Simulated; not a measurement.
We consider zinc-blende AlAs, described by r²SCAN (plane waves, PAW).

The same calculation (at the measured cell, 22.677 Å³/atom) with different numerical settings:

```
run    k mesh  gap on the mesh (eV)  total energy (eV/atom)      rough time
---  --------  --------------------  ----------------------  --------------
1       4×4×4                 1.780              -2703.0709  under 3 core-s
2       6×6×6                 1.799              -2703.1174  under 3 core-s
3       8×8×8                 1.801              -2703.1216        4 core-s
4    12×12×12                 1.802              -2703.1222        9 core-s
5    16×16×16                 1.802              -2703.1222       20 core-s
6    20×20×20                 1.802              -2703.1222       30 core-s
```

In the column total energy (eV/atom) the first row differs from the last by +0.0513 and the next to last by 0.0000.

The last row is no converged limit: other settings stay fixed.

Spin–orbit coupling is not included.
